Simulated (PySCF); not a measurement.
# Heteronuclear NMR

Structure with atom numbers: `[F:1][CH:2]=[C:3]([F:4])[F:5]`; H(Xn) means a hydrogen on atom n.

All values are calculated (PySCF): geometry from PBE0-D3(BJ)/def2-TZVP, σ from GIAO-B97-2/pcSseg-2. Non-relativistic Hamiltonian, no solvent, one computed conformer.

Q: Where does $^{19}$F resonate?

A: 
```json
{"atoms": "F4", "environment": "vinylic fluorine", "σ (ppm)": "276.1", "δ (ppm)": "-98.7"}
{"atoms": "F5", "environment": "vinylic fluorine", "σ (ppm)": "305.7", "δ (ppm)": "-126.9"}
{"atoms": "F1", "environment": "vinylic fluorine", "σ (ppm)": "389.3", "δ (ppm)": "-206.1"}
```

Shieldings were converted by a linear fit to measured shifts: $^{19}$F (scatter 4.2 ppm rms, 5.7 ppm with the 8 outliers that the fit left out vs CFCl3, solution or neat liquid, with a term for F on sp3 carbon). A few per cent of atoms miss by over 2 rms, more outside the fitted compound classes.

On a 600 MHz spectrometer $^{19}$F resonates near 564.6 MHz, so 1 ppm is 564.6 Hz.

The B97-2/pcSseg-2 NMR shielding run behind this (6 atoms in its input) took 10 s on one thread of Intel Xeon 6975P-C, with a peak memory of 0.77 GiB. The host was shared with other jobs.
